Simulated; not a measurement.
Species: CH3O, charge 0, doublet. CH3O (SMILES [CH2]O, doublet).
B3LYP-D3(BJ)/def2-TZVP minimum from the program:
```
C
O 1 1.3645
H 2 0.9632 1 109.87
H 1 1.0785 2 113.74 3 175.53
H 1 1.0823 4 121.49 2 153.15
```
Charge 0, spin multiplicity 2.

Total energies in hartree. Radicals and triplets start from unrestricted determinants; spin-orbit coupling is neglected. Correlated methods leave the cores frozen. No relativity. Where a partner has so few electrons that a lower coupled-cluster level is exact, that level stands in.

| species | HF/cc-pVTZ | CCSD(T)/cc-pVTZ | HF/cc-pVQZ | CCSD(T)/cc-pVQZ | CCSD(T)/cc-pVDZ | CCSDT(Q)/cc-pVDZ |
|---|---|---|---|---|---|---|
| 1: CH3O (SMILES [CH2]O, doublet) | -114.46247 | -114.88799 | -114.47189 | -114.92463 | -114.76395 | -114.76519 |
| 2: C (triplet) | -37.69157 | -37.78076 | -37.69331 | -37.78654 | -37.76038 | -37.76071 |
| 3: O (triplet) | -74.81176 | -74.97396 | -74.81729 | -74.99357 | -74.90995 | -74.91013 |
| 4: H (doublet) | -0.49981 | -0.49981 | -0.49995 | -0.49995 | -0.49928 | -0.49928 |

Q: Work out the enthalpy of formation at 298 K (by atomisation, with harmonic B3LYP-D3(BJ) thermal terms and the atoms' measured values of the G2/97 table; no spin-orbit terms) in kcal/mol: take Hartree-Fock from cc-pVQZ, extrapolate the CCSD(T) correlation energy as X^-3 (X = 3, 4), and add CCSDT(Q) - CCSD(T) in cc-pVDZ. The further terms named in the bracket sum to +0.64625 hartree. 1 hartree = 627.51 kcal/mol.

A: 
Species 1: correlation (64·(-0.45274) - 27·(-0.42552))/37 = -0.47260; step -0.00124; E1 = -114.47189 + (-0.47260) + (-0.00124) = -114.94573
Species 2: correlation (64·(-0.09323) - 27·(-0.08919))/37 = -0.09618; step -0.00033; E2 = -37.69331 + (-0.09618) + (-0.00033) = -37.78982
Species 3: correlation (64·(-0.17628) - 27·(-0.16220))/37 = -0.18655; step -0.00018; E3 = -74.81729 + (-0.18655) + (-0.00018) = -75.00402
Species 4: correlation (64·(0.00000) - 27·(0.00000))/37 = 0.00000; step +0.00000; E4 = -0.49995 + (0.00000) + (+0.00000) = -0.49995
+1·E1 -1·E2 -1·E3 -3·E4 +0.64625 = -0.00579 hartree = -3.6 kcal/mol. Measured: -3.8 kcal/mol, -16.1 kJ/mol (Active Thermochemical Tables 1.112 (ions: stationary electron), as tabulated in the package chemicals); atomic spin-orbit terms, which the calculations lack, would raise the computed values. The composite differs from it by +0.2 kcal/mol; core, relativistic and spin-orbit terms are not in it.
